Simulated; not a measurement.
# B2SiH⁺, triplet: the ladder up to RCCSDT(Q)

Geometry: that of the B2SiH, doublet, kept fixed.

```yaml
atoms:
  - { symbol: B, position_ang: [0.0000, -1.0092, 0.5690] }
  - { symbol: B, position_ang: [0.0000, 0.3909, 1.2469] }
  - { symbol: Si, position_ang: [0.0000, 0.1943, -0.7741] }
  - { symbol: H, position_ang: [0.0000, 1.2185, 2.0935] }
```

Basis cc-pVDZ. Only valence electrons are correlated (noble-gas cores frozen), which leaves 10 electrons in 44 orbitals. R marks a restricted (for open shells ROHF) determinant, U an unrestricted one.

Full CI isn't at hand for all of this; RCCSDT(Q) serves as the reference, and is uncertain by the last step of the cluster series or more. The frozen core follows each run's orbitals, which can shift R against U totals by a few meV.

Unrestricted rows (U) aren't spin-pure: their determinants' ⟨S²⟩ exceeds S(S+1) by up to 0.26, so they mix in states of higher spin. For open shells CISD is restricted-active-space CI with the open shells as a complete middle space.

```
UHF ⟨S²⟩                          : 2.260
T1 diagnostic (RCCSD)             : 0.0378
largest doubles amplitude (RCCSD) : 0.112
T1 diagnostic (UCCSD)             : 0.0628
```

Q: From what is known of these methods and the diagnostics, rank them by the size of their error in total energy against RCCSDT(Q) in cc-pVDZ, smallest first (an estimate: the text doesn't fix the numbers).
A. UCCSDT
B. UCCSDT(Q)
C. UHF
D. CISD
E. BCCD(T)

A: B (2 meV), A (34 meV), E (81 meV), D (1006 meV), C (6624 meV).

All errors are against RCCSDT(Q) in cc-pVDZ. Below it: UCCSDT(Q). Within each family the higher level lies nearer, as is usual though not guaranteed.

Run times: 104 timed runs behind this (inputs of 4 atoms) needed 0.93 s to 3.2 min of wall time each (median 8.5 s), on one thread of Arm Neoverse V1. Of these: BCCD(T)/cc-pVDZ (6 runs), 1.8 to 12 s each; CCSD(T)/cc-pVDZ (12 runs), 5 to 38 s each; CCSDT(Q)/cc-pVDZ (12 runs), 11 s to 3.2 min each. Launch command: `dft run in.yaml --threads 1 --pin off --events-out ev --progress --plain --max-ram 2393MiB`. Each time covers all that its run computed. The hosts were shared with other jobs. The program was a development build.
